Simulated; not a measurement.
Chalcopyrite AgGaSe2, treated with LDA (PAW).

Numerical settings: plane-wave cutoff 520 eV, 8×8×8 k mesh, Fermi–Dirac smearing 0.01 eV, no spin polarisation, scalar-relativistic PAW data made under PBE.

Shape and atoms are relaxed at each volume.

Pressure at four volumes; x = ln(V/23.465 Å³). One pressure is withheld.

```
V (Å³/atom)        x  P (GPa)
-----------  -------  -------
22.526       -0.0408        ?
22.996       -0.0202     1.43
23.465        0.0000     0.00
24.403        0.0392    -2.41
```

**Question.** Pass a parabola P(x) through the three rows shown, estimate the bulk modulus and its pressure derivative near zero pressure, and predict the withheld pressure.

**Answer.** Slopes between the rows: (0.00 − (1.43))/(0.0000 − (-0.0202)) = -70.79 and (-2.41 − (0.00))/(0.0392 − (0.0000)) = -61.48 GPa. Their difference over the span 0.0594 is c = 9.31/0.0594 = 156.7 GPa, so P(x) = 1.43 + (-70.79)(x − (-0.0202)) + 156.7 (x − (-0.0202))(x − (0.0000)). At the middle row B = −dP/dx = −[-70.79 + 156.7 × 0.0202] = 67.6 GPa, and B′ = dB/dP = 2c/B = 4.6. At x = -0.0408 the parabola gives 3.02 GPa; the run gives 3.03 GPa. The Birch–Murnaghan fit to the energies at all volumes has B0 = 67.4 GPa and B′ = 4.8.

Note: the bulk modulus comes from volumes at which shape and atoms were relaxed.

The program is an electronic-structure code.
